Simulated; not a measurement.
Stretching the H1–H2 bond in H2 (multiplicity 1 held). Energies count from the point at 0.744 Å.


R- and RO- levels are restricted; in cc, def2 and unpolarised 6-31G sets they are followed outwards from rest. U- levels take the lowest unrestricted solution at each point, which mixes spins at long bonds. Active spaces are followed from rest. Full CI gives the lowest state of the spin. With two correlated electrons CCSD equals full CI. Levels need not reach the same state.

Run with an electronic-structure code. Values without a source in brackets are computed.

```tsv
level	energy at R = 2.976 Å (eV)
R-HF/cc-pVTZ	8.154
R-PBE/cc-pVTZ	6.135
R-wB97X-V/cc-pVTZ	7.439
R-MP2/cc-pVTZ	6.425
U-SCS-MP2/cc-pVTZ	4.654
R-CCSD/cc-pVTZ	4.667
CASSCF(2,2)/cc-pVTZ	4.104
SC-NEVPT2 on CASSCF(2,2)/cc-pVTZ	(withheld)
FCI/cc-pVTZ	4.667
```

Fill in the missing entries.


- SC-NEVPT2 on CASSCF(2,2)/cc-pVTZ, energy at R = 2.976 Å (eV): 4.495

Doubts at one or more of the structures used: a restricted determinant that unrestricted orbitals would lower (R-HF/cc-pVTZ, R-PBE/cc-pVTZ, R-wB97X-V/cc-pVTZ, R-MP2/cc-pVTZ, R-CCSD/cc-pVTZ); a spin-contaminated determinant (U-SCS-MP2/cc-pVTZ); other coupled-cluster roots lie near (R-CCSD/cc-pVTZ); T1 above 0.05 (R-CCSD/cc-pVTZ).
